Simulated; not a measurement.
How the TO(Γ) frequency of rock-salt TiN moves with the method

No measured value is used here.

Question: Put these levels in order of the TO(Γ) frequency that they give for rock-salt TiN, smallest first: LDA, PBE, PBEsol, r²SCAN.

Answer: PBE (504 cm⁻¹), r²SCAN (521 cm⁻¹), PBEsol (534 cm⁻¹), LDA (551 cm⁻¹)

Unless a cell is named, each level is at its own relaxed cell (LDA 9.08, PBE 9.58, PBEsol 9.29, r²SCAN 9.48 Å³/atom).

The crystal itself was run without spin with PBEsol, PBE, LDA, r²SCAN; a magnetic state was not tried in these runs. Each level is taken at its own relaxed cell. Cutoffs differ between the levels. The program's density-functional and Hartree–Fock values are scalar-relativistic unless marked +SOC, with PAW data made under PBE.
